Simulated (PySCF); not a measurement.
# FCI/STO-6G run of LiCl (SMILES [Li][Cl])

What is the vertical ionisation energy of LiCl at FCI/STO-6G? 

Program for the calculation: PySCF 2.14.0.

15 further runs of the same task are left out: 3 that didn't finish, 12 set aside as unsound or not needed.

## (1) The system as given

LiCl has 2 atoms, charge 0, and is taken as a singlet. SMILES: `[Li][Cl]`. The shape is that of a PBE0-D4/def2-TZVP optimisation.

Bond lengths: Li1–Cl2 2.014 Å.

## (2) The energy at FCI/STO-6G

input.py

```python
# [Li][Cl]
from pyscf import gto, mcscf
from pyscf import fci

mol = gto.M(
    atom='''
Li     1.619609    -0.578464     0.814094
Cl    -1.619609     0.578464    -0.814094
''',
    basis='sto-6g',
    max_memory=1860,
    verbose=4,
    unit='bohr',
)

myscf = mol.RHF()
myscf.conv_tol = 1e-10
myscf.kernel()
if not myscf.converged:
    myscf = myscf.newton().run(myscf.mo_coeff, myscf.mo_occ)

cas = mcscf.CASCI(myscf, myscf.mo_coeff.shape[-1] - 5, (mol.nelec[0] - 5, mol.nelec[1] - 5))  # full CI above the frozen core
cas.fcisolver = fci.direct_spin0.FCI(mol)  # even spin states alone
cas.kernel()
print('<S^2> = %.4f' % cas.fcisolver.spin_square(cas.ci, cas.ncas, cas.nelecas)[0])
e_final = cas.e_tot
print('E = %.10f Eh' % e_final)
```

On the command line:

```
$ OMP_NUM_THREADS=1 python input.py
```

The log of the run:

```text
PySCF version 2.14.0

[INPUT] num. atoms = 2
[INPUT] num. electrons = 20
[INPUT] charge = 0
[INPUT] spin (= nelec alpha-beta = 2S) = 0
[INPUT] symmetry False subgroup None
[INPUT] Mole.unit = bohr
[INPUT] Symbol           X                Y                Z      unit          X                Y                Z       unit  Magmom
[INPUT]  1 Li     0.857060173401  -0.306109966138   0.430799992347 AA    1.619609000000  -0.578464000000   0.814094000000 Bohr   0.0
[INPUT]  2 Cl    -0.857060173401   0.306109966138  -0.430799992347 AA   -1.619609000000   0.578464000000  -0.814094000000 Bohr   0.0

nuclear repulsion = 13.4015714895846
number of shells = 8
number of NR pGTOs = 84
number of NR cGTOs = 14
basis = sto-6g
ecp = {}

******** <class 'pyscf.scf.hf.RHF'> ********
method = RHF
initial guess = minao
damping factor = 0
level_shift factor = 0
DIIS = <class 'pyscf.scf.diis.CDIIS'>
diis_start_cycle = 1
diis_space = 8
diis_damp = 0
SCF conv_tol = 1e-10
SCF conv_tol_grad = None
SCF max_cycles = 50
direct_scf = True
direct_scf_tol = 1e-13
Set gradient conv threshold to 1e-05
Initial guess from minao.
init E= -464.984395432322
  HOMO = -0.487937141586468  LUMO = -0.0146168385506303  gap/eV = 12.87970
cycle= 1 E= -465.448105455888  delta_E= -0.464  |g|= 0.198  |ddm|=  1.3
  HOMO = -0.254171926005751  LUMO = 0.0369936266910802  gap/eV = 7.92302
cycle= 2 E= -465.485640927688  delta_E= -0.0375  |g|= 0.0155  |ddm|= 0.709
  HOMO = -0.32473717902782  LUMO = 0.060998101069355  gap/eV = 10.49639
cycle= 3 E= -465.48579229091  delta_E= -0.000151  |g|= 0.00372  |ddm|= 0.0358
  HOMO = -0.324730015688285  LUMO = 0.0612437000456155  gap/eV = 10.50288
cycle= 4 E= -465.485815317912  delta_E= -2.3e-05  |g|= 0.00114  |ddm|= 0.0148
  HOMO = -0.324180116259505  LUMO = 0.0611945587340857  gap/eV = 10.48658
cycle= 5 E= -465.485818080156  delta_E= -2.76e-06  |g|= 0.000157  |ddm|= 0.00706
  HOMO = -0.324225673342192  LUMO = 0.0612071224106283  gap/eV = 10.48816
cycle= 6 E= -465.485818116285  delta_E= -3.61e-08  |g|= 5.07e-05  |ddm|= 0.000762
  HOMO = -0.324215802770732  LUMO = 0.0612085433994626  gap/eV = 10.48793
cycle= 7 E= -465.485818118753  delta_E= -2.47e-09  |g|= 9.75e-06  |ddm|= 0.000252
  HOMO = -0.324219727826077  LUMO = 0.0612091360133605  gap/eV = 10.48805
cycle= 8 E= -465.485818118849  delta_E= -9.68e-11  |g|= 1.28e-07  |ddm|= 3.43e-05
  HOMO = -0.3242197799606  LUMO = 0.0612091463021637  gap/eV = 10.48806
Extra cycle  E= -465.485818118849  delta_E= 5.68e-14  |g|= 1.86e-08  |ddm|= 3.43e-07
converged SCF energy = -465.485818118849

******** <class 'pyscf.mcscf.casci.CASCI'> ********
CAS (5e+5e, 9o), ncore = 5, nvir = 0
natorb = False
canonicalization = True
sorting_mo_energy = False
******** <class 'pyscf.fci.direct_spin0.FCISolver'> ********
max. cycles = 100
conv_tol = 1e-10
davidson only = False
linear dependence = 1e-14
level shift = 0.001
max iter space = 12
nroots = 1
pspace_size = 400
spin = None
Density matrix diagonal elements [1.9998933  1.99796392 1.9851548  1.98254294 1.98254294 0.00370812
 0.01734734 0.01734734 0.01349931]
CASCI converged
CASCI E = -465.505037189156  E(CI) = -27.5838445310564  S^2 = 0.0000000
<S^2> = 0.0000
E = -465.5050371892 Eh
```

Wall time 0.94 s (1 thread of Arm Neoverse V1, shared host); peak memory 0.12 GiB.

## (3) The doublet cation, same level

job.py

```python
from pyscf import gto, mcscf

mol = gto.M(
    atom='''
Li       0.857060      -0.306110       0.430800
Cl      -0.857060       0.306110      -0.430800
''',
    max_memory=1860,
    verbose=4,
    spin=1,
    charge=1,
    basis='sto-6g',
)

calc0 = mol.ROHF()
calc0.conv_tol = 1e-10
calc0.kernel()
if not calc0.converged:
    calc0 = calc0.newton().run(calc0.mo_coeff, calc0.mo_occ)

cas = mcscf.CASCI(calc0, calc0.mo_coeff.shape[-1] - 5, (mol.nelec[0] - 5, mol.nelec[1] - 5))  # full CI above the frozen core
cas.fix_spin_(ss=0.75)
cas.kernel()
etot = cas.e_tot
print('E = %.10f Eh' % etot)
```

On the command line:

```
$ OMP_NUM_THREADS=1 python job.py
```

The log of the run:

```text
PySCF version 2.14.0

[INPUT] num. atoms = 2
[INPUT] num. electrons = 19
[INPUT] charge = 1
[INPUT] spin (= nelec alpha-beta = 2S) = 1
[INPUT] symmetry False subgroup None
[INPUT] Mole.unit = angstrom
[INPUT] Symbol           X                Y                Z      unit          X                Y                Z       unit  Magmom
[INPUT]  1 Li     0.857060000000  -0.306110000000   0.430800000000 AA    1.619608672320  -0.578464063991   0.814094014463 Bohr   0.0
[INPUT]  2 Cl    -0.857060000000   0.306110000000  -0.430800000000 AA   -1.619608672320   0.578464063991  -0.814094014463 Bohr   0.0

nuclear repulsion = 13.4015732734626
number of shells = 8
number of NR pGTOs = 84
number of NR cGTOs = 14
basis = sto-6g
ecp = {}

******** <class 'pyscf.scf.rohf.ROHF'> ********
method = ROHF
initial guess = minao
damping factor = 0
level_shift factor = 0
DIIS = <class 'pyscf.scf.diis.CDIIS'>
diis_start_cycle = 1
diis_space = 8
diis_damp = 0
SCF conv_tol = 1e-10
SCF conv_tol_grad = None
SCF max_cycles = 50
direct_scf = True
direct_scf_tol = 1e-13
num. doubly occ = 9  num. singly occ = 1
Set gradient conv threshold to 1e-05
init E= -464.984395507325
  HOMO = -0.487937156939881  LUMO = -0.0146168334037128  gap/eV = 12.87970
cycle= 1 E= -465.199570395415  delta_E= -0.215  |g|= 0.0752  |ddm|= 1.27
  HOMO = -0.528971763230285  LUMO = -0.141507376581146  gap/eV = 10.54344
cycle= 2 E= -465.203345359015  delta_E= -0.00377  |g|= 0.017  |ddm|= 0.101
  HOMO = -0.521455754396165  LUMO = -0.141138675670811  gap/eV = 10.34895
cycle= 3 E= -465.203595674493  delta_E= -0.00025  |g|= 0.00179  |ddm|= 0.0314
  HOMO = -0.522974852528817  LUMO = -0.140841472024834  gap/eV = 10.39838
cycle= 4 E= -465.20359938782  delta_E= -3.71e-06  |g|= 0.000365  |ddm|= 0.00423
  HOMO = -0.522681821958283  LUMO = -0.140914427587845  gap/eV = 10.38842
cycle= 5 E= -465.203599551655  delta_E= -1.64e-07  |g|= 6.48e-05  |ddm|= 0.000953
  HOMO = -0.522676898524423  LUMO = -0.140916618854333  gap/eV = 10.38823
cycle= 6 E= -465.203599555772  delta_E= -4.12e-09  |g|= 9.23e-06  |ddm|= 0.000183
  HOMO = -0.522678593202283  LUMO = -0.140917092437249  gap/eV = 10.38826
cycle= 7 E= -465.203599555857  delta_E= -8.5e-11  |g|= 6.94e-07  |ddm|= 2.48e-05
  HOMO = -0.522678426969766  LUMO = -0.14091702917597  gap/eV = 10.38826
Extra cycle  E= -465.203599555857  delta_E= -3.98e-13  |g|= 1.9e-07  |ddm|= 1.11e-06
converged SCF energy = -465.203599555857

******** <class 'pyscf.mcscf.casci.CASCI'> ********
CAS (5e+4e, 9o), ncore = 5, nvir = 0
natorb = False
canonicalization = True
sorting_mo_energy = False
******** <class 'pyscf.fci.addons.SpinPenaltyFCISolver'> ********
max. cycles = 200
conv_tol = 1e-08
davidson only = True
linear dependence = 1e-12
level shift = 0.001
max iter space = 12
nroots = 1
pspace_size = 400
spin = None
Density matrix diagonal elements [1.99991175e+00 1.99858654e+00 1.99691430e+00 1.99804002e+00
 9.99897584e-01 5.65153068e-04 9.09810388e-04 1.81250062e-03
 3.36233908e-03]
CASCI converged
CASCI E = -465.208005336582  E(CI) = -27.2853559008940  S^2 = 0.7500000
E = -465.2080053366 Eh
```

It took 0.9 s on 1 thread of Arm Neoverse V1, shared host; peak memory 0.12 GiB.

## (4) Results

At FCI/STO-6G, 5 core orbitals frozen:

| quantity | value |
| --- | --- |
| singlet LiCl: total energy | -465.50504 Eh |
| singlet LiCl: dipole moment (Hartree–Fock density) | 5.76 D |
| singlet LiCl: HOMO energy (Hartree–Fock orbitals) | -8.82 eV |
| singlet LiCl: LUMO energy (Hartree–Fock orbitals) | 1.67 eV |
| singlet LiCl: HOMO–LUMO gap (Hartree–Fock orbitals) | 10.49 eV |
| singlet LiCl: correlation energy (5 core orbitals frozen) | -19.2 mEh |
| doublet cation: total energy | -465.20801 Eh |
| doublet cation: correlation energy (5 core orbitals frozen) | -4.4 mEh |
| vertical ionisation energy (to the doublet cation) | 8.083 eV |

The vertical ionisation energy comes to 8.08 eV (186 kcal/mol). In a minimal basis such a difference can be off by several eV, whatever the method.
